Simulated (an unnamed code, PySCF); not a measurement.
Molecule: CHO$_{2}$, charge 0, multiplicity 2. SMILES: O[C]=O
Coordinates optimised at B3LYP-D3(BJ)/def2-TZVP (unnamed code):
```xyz
4

O     -1.0465    -0.3887    -0.0006
C     -0.0138     0.4391     0.0046
O      1.1479     0.2237    -0.0014
H     -0.7282    -1.3146    -0.0112
```
Charge 0, spin multiplicity 2. This is the cis conformer of the HOCO radical (H on the side of the terminal O). The trans conformer is lower in energy, so the values below are for the cis form, not the ground state.

Wanted: enthalpy of formation at 298 K, in kcal/mol. Terms: non-relativistic; frozen cores in correlated levels; spin-orbit terms left out; open shells spin-unrestricted; six Cartesian d functions in 6-31G* and its kin unless marked 5d; no dispersion term unless named. Basis-set limits of correlation are two-point, X^-3; Hartree-Fock from the larger set. The bracket is a focal-point correction in the basis named. First-principles rows: single points at B3LYP-D3(BJ) geometries (unnamed code), with unscaled harmonic terms from B3LYP/6-31G* at its own minima, enthalpies of formation by atomisation with measured atoms.

```json
[
 {"species": "O=[C]O", "coefficient": "+1", "E at M06-2X/6-31G* (5d) (PySCF), Eh": "-189.00827", "E at wB97X-V/def2-TZVPD (unnamed code), Eh": "-189.11433", "H(298 K) - E, kcal/mol": "15.46"},
 {"species": "C atom", "coefficient": "-1", "E at M06-2X/6-31G* (5d) (PySCF), Eh": "-37.82757", "E at wB97X-V/def2-TZVPD (unnamed code), Eh": "-37.84665", "H(298 K) - E, kcal/mol": "-"},
 {"species": "H atom", "coefficient": "-1", "E at M06-2X/6-31G* (5d) (PySCF), Eh": "-0.49667", "E at wB97X-V/def2-TZVPD (unnamed code), Eh": "-0.50049", "H(298 K) - E, kcal/mol": "-"},
 {"species": "O atom", "coefficient": "-2", "E at M06-2X/6-31G* (5d) (PySCF), Eh": "-75.03133", "E at wB97X-V/def2-TZVPD (unnamed code), Eh": "-75.06921", "H(298 K) - E, kcal/mol": "-"}
]
```

The atoms take no thermal term, since their enthalpies of formation at 0 K are used: the result is the sum of coefficient times E, plus the molecule's thermal term, plus number times (enthalpy of formation minus H(298) - H(0)) over the atoms. Measured values of the atoms (G2/97 table in ASE), kcal/mol:

| atom | number | enthalpy of formation of the gas at 0 K | H(298) - H(0) of the element's standard state |
|---|---|---|---|
| C | 1 | 169.98 | 0.25 |
| H | 1 | 51.63 | 1.01 |
| O | 2 | 58.99 | 1.04 |

Coupled cluster (unnamed code) is a level with limits of its own, used here on species with T1 under 0.025 (0.045 for open shells) and stable references: RI-MP2/CBS(aug-cc-pVTZ,aug-cc-pVQZ)+[CCSD(T)-MP2]/aug-cc-pVTZ. Value to compare with, RI-MP2/CBS(aug-cc-pVTZ,aug-cc-pVQZ)+[CCSD(T)-MP2]/aug-cc-pVTZ (unnamed code): -41.9 kcal/mol. 1 Eh = 627.5095 kcal/mol.

**Question.** Compute it at each level from the table, and compare with RI-MP2/CBS(aug-cc-pVTZ,aug-cc-pVQZ)+[CCSD(T)-MP2]/aug-cc-pVTZ (unnamed code).

**Answer.** 
- M06-2X/6-31G* (5d): the sum of coefficient times E is -0.62137 Eh, or -389.92 kcal/mol; the thermal terms add 15.46; the atoms' measured terms add 336.25. Result: -38.2 kcal/mol. Its difference against RI-MP2/CBS(aug-cc-pVTZ,aug-cc-pVQZ)+[CCSD(T)-MP2]/aug-cc-pVTZ (unnamed code) is 3.7 kcal/mol.
- wB97X-V/def2-TZVPD: the sum of coefficient times E is -0.62877 Eh, or -394.56 kcal/mol; the thermal terms add 15.46; the atoms' measured terms add 336.25. Result: -42.8 kcal/mol. Its difference against RI-MP2/CBS(aug-cc-pVTZ,aug-cc-pVQZ)+[CCSD(T)-MP2]/aug-cc-pVTZ (unnamed code) is -0.9 kcal/mol.
